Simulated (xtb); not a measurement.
xtb input:

```bash
xtb mol.xyz --gfn 2 --sp --chrg -1 --uhf 0
```
mol.xyz:
```
8

C      1.22575544     0.17309225     0.00894148
C     -0.03107836     0.64387051    -0.00922939
H      1.47813325    -0.91357007     0.02636841
H      2.10642756     0.82312597     0.00806544
C     -1.09160938    -0.43922734    -0.00400391
H     -0.69725428    -1.48823368     0.01421419
H     -1.76093960    -0.33173915     0.86187210
H     -1.74477312    -0.35599558    -0.88476921
```

Which total energy does the run end on?

-9.01633 Eh (GFN2-xTB).
